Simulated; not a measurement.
Se₃S: from a trial structure to a relaxed crystal

Method: DFT PBE, scalar-relativistic, plane waves, PAW. Cutoff 420 eV, Γ-centred k mesh, Gaussian smearing, no spin polarisation in the final step.

Se₃S was placed on the anti-ReO3 structure type (Pm-3m, No. 221), with S in place of Re, Se in place of O, at a guessed volume.

```
CELL_PARAMETERS angstrom
5.00782 0.00000 0.00000
0.00000 5.00782 0.00000
0.00000 0.00000 5.00782
ATOMIC_POSITIONS crystal
Se 0.50000 0.00000 0.00000
Se 0.00000 0.50000 0.00000
Se 0.00000 0.00000 0.50000
S 0.00000 0.00000 0.00000
```

Cell and atoms relax at zero pressure; the relaxation can't lower the symmetry of the start.

The zero of energy is the elements' standard structures at the same level; no fitted shifts are applied.

Q: Which crystal results?

A: It keeps Pm-3m (No. 221). The result has the ReO3 structure. Conventional cell: a = 4.903 Å. Se is coordinated by 2 S at 2.45 Å; S is coordinated by 6 Se at 2.45 Å.

```xyz
4
Lattice="4.9029 0.0000 0.0000 0.0000 4.9029 0.0000 0.0000 0.0000 4.9029" Properties=species:S:1:pos:R:3 pbc="T T T"
Se    2.4514    0.0000    0.0000
Se    0.0000    2.4514    0.0000
Se    0.0000    0.0000    2.4514
S     0.0000    0.0000    0.0000
```

Q: What are its volume, energy, density and gap?

A: The volume per atom is 29.46 Å³ and the density is 3.79 g/cm³. The energy over the elements is 0.78 eV/atom. The gap on the 10×10×10 mesh is 0 eV (a metal).

The final run used a 10×10×10 mesh on its 4-atom cell and 0.10 eV smearing. The k mesh leaves about 4 meV/atom of noise in metals. Symmetry constrained the relaxation, so the result can be a saddle point. The steps took about 70 core-seconds in all.